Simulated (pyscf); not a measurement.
Four-centre exchange: SiH₃• + GeH₄ → •H₂Si–GeH₃ + H₂

Gas phase, doublet surface, charge 0. Bonds broken: Si1–H2, Ge5–H6. Bonds formed: Si1–Ge5, H2–H6. Structures and frequencies: ωB97X-D3(BJ)/def2-SVP in PySCF.

Transition state (Å):

```xyz
9

Si     1.2507    -1.2475    -0.7985
H      2.2001     0.8073    -0.1059
H      0.9986    -1.9044     0.5570
H     -0.1869    -0.7637    -0.9671
Ge    -0.7176    -0.0924     1.7392
H      1.6155     0.8938     0.3877
H     -0.0461    -0.1819     3.1267
H     -1.7492    -1.2222     1.5792
H     -1.4066     1.2813     1.5763
```

One imaginary mode, 416i cm⁻¹; descent along it reached the two sides named.

```tsv
bond	change	reactant side (Å)	saddle	product side
Si1–H2	breaks	1.494	2.367	3.4
Ge5–H6	breaks	1.537	2.9	3.6
Si1–Ge5	forms	4.0	3.4	2.361
H2–H6	forms	2.9	0.770	0.761
```

Electronic energies relative to the separated reactants (kcal/mol):

```json
[
 {"level": "ωB97X-D3(BJ)/def2-TZVP", "barrier": "52.2", "reaction energy": "-5.4", "reverse barrier": "57.7"},
 {"level": "PBE/def2-TZVP", "barrier": "47.4", "reaction energy": "-3.1", "reverse barrier": "50.5"},
 {"level": "r²SCAN/def2-TZVP", "barrier": "53.6", "reaction energy": "-2.7", "reverse barrier": "56.3"},
 {"level": "B3LYP-D3(BJ)/def2-TZVP", "barrier": "48.2", "reaction energy": "-1.8", "reverse barrier": "50.0"},
 {"level": "PBE0-D3(BJ)/def2-TZVP", "barrier": "51.2", "reaction energy": "-3.0", "reverse barrier": "54.1"},
 {"level": "M06-2X/def2-TZVP", "barrier": "47.0", "reaction energy": "-1.9", "reverse barrier": "49.0"},
 {"level": "ωB97M-D3(BJ)/def2-TZVP", "barrier": "48.5", "reaction energy": "-0.3", "reverse barrier": "48.8"},
 {"level": "HF/def2-TZVP", "barrier": "63.1", "reaction energy": "+5.6", "reverse barrier": "57.6"}
]
```

With ωB97M-D3(BJ)/def2-TZVP energies and thermal terms (ideal gas, 1 atm, RRHO with modes under 100 cm⁻¹ raised to 100, one conformer, R ln 2 for chiral ones without a mode under 150 cm⁻¹), in kcal/mol:

```csv
T (K),ΔH‡,ΔG‡,ΔH,ΔG
298,46.6,51.5,-1.2,-1.2
600,48.5,55.7,+0.2,-1.8
900,49.8,58.9,+1.1,-3.1
1200,50.8,61.8,+1.7,-4.6
```

•H₂Si–GeH₃ lies 8.4 kcal/mol over its isomer H₃Si–GeH₂• (electronic energy, ωB97M-D3(BJ)/def2-TZVP). This is the saddle that the search found; another between the same sides may lie lower. Elements up to Kr have no core potential and no relativistic terms here.
